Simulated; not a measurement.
A nudged elastic band was laid between two geometries of AlH5O2 (8 atoms, charge 0, multiplicity 1).

Level of theory: RKS PBE-D4/def2-SVP.

```yaml
movable_images: 5
climbing_image: yes
spring: 5.0 eV/Å²
optimiser: quadratic models (default)
start_path: through a guess of the saddle point
force_threshold: 0.05 eV/Å
iteration_limit: 60
end_points: relaxed
```

First end point:

```xyz
8
Properties=species:S:1:pos:R:3
Al 0.105 -0.066 0.263
H 0.332 -0.690 1.724
H 1.219 -0.112 -0.887
O -1.601 0.011 -0.268
H -1.923 -0.296 -1.129
O -0.310 1.861 0.729
H -1.219 1.641 0.346
H -0.436 2.012 1.687
```

Last end point:

```xyz
8
Properties=species:S:1:pos:R:3
Al -0.229 0.584 -0.301
H 0.049 -0.264 2.124
H 1.180 -0.036 -0.678
O -1.736 -0.206 -0.562
H -1.804 -1.088 -0.959
O -0.257 2.203 0.280
H -1.086 2.660 0.491
H 0.051 0.507 2.068
```

Problem. What changes between the two ends?

Solution. Bonds broken: Al1–H2, O6–H8. Bonds formed: H2–H8. AlH5O2 becomes AlH3O2 + H2.

Problem. What energy profile does the band end with?

Solution. It converged. The highest image is number 3 of 0 to 6, 55.6 kJ/mol above the first end and 69.2 kJ/mol above the last; the last end lies 13.6 kJ/mol below the first. A vibrational analysis at the climbing image gives one clearly imaginary mode, 1003i cm⁻¹: a first-order saddle point. The orbitals stay closed-shell, which can raise the energy where a bond breaks towards radicals; this wasn't checked here.

```csv
image,path coordinate (Å),energy (kJ/mol),Al1–H2 (Å),O6–H8 (Å),H2–H8 (Å)
0,0.00,0.0,1.60,0.98,2.81
1,0.61,6.7,1.62,0.98,2.38
2,1.22,21.2,1.64,1.00,1.79
3,1.84,55.6,1.79,1.25,1.08
4,2.27,16.8,2.04,1.71,0.83
5,2.70,-9.0,2.35,2.13,0.78
6,3.14,-13.6,2.58,2.48,0.77
```

Problem. What is the geometry of the highest image?

Solution. 
```xyz
8
Properties=species:S:1:pos:R:3
Al -0.097 0.220 0.011
H 0.036 0.027 1.789
H 1.245 -0.176 -0.743
O -1.683 -0.192 -0.526
H -1.894 -0.911 -1.139
O -0.209 1.960 0.730
H -1.104 2.354 0.729
H -0.126 1.079 1.615
```

Problem. What are the harmonic wavenumbers there?

Solution. 1003i, 179, 251, 378, 485, 528, 567, 624, 711, 749, 842, 992, 1378, 1665, 1843, 1918, 3700, 3836 cm⁻¹.

The band took 14 iterations and about 100 core-seconds.

Time of the run: 100 s on 1 thread of Arm Neoverse V2 (shared host), peak memory 0.12 GiB.
